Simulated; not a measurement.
## Cubic perovskite KNbO3 (cubic high-temperature phase)

Computed with PBE (plane waves, PAW).

Run with plane-wave cutoff 520 eV, 6×6×6 k mesh, no spin polarisation, scalar-relativistic PAW data made under PBE.

Cell: measured lattice: a = 4.020 Å, b = 4.020 Å, c = 4.020 Å, α = 90.00°, β = 90.00°, γ = 90.00°.

For cubic perovskite KNbO3 (cubic high-temperature phase), the elastic constant C11 is 388 GPa, the elastic constant C12 is 75.2 GPa and the elastic constant C44 comes out as 93.3 GPa. The voigt–Reuss–Hill bulk modulus is 179 GPa. The voigt–Reuss–Hill shear modulus (Hill average) is 115 GPa and the Young modulus is 284 GPa. The Poisson ratio is 0.236.

Note: held by symmetry at 0 K, a high-temperature phase can be a saddle point; the cell isn't this level's own, so it is under some stress, which shifts stiffness and frequencies.

Elastic constants are with the ions relaxed.

Computed values are for the static lattice.

It cost very roughly 30 core-seconds of CPU time.

The program is a first-principles code.
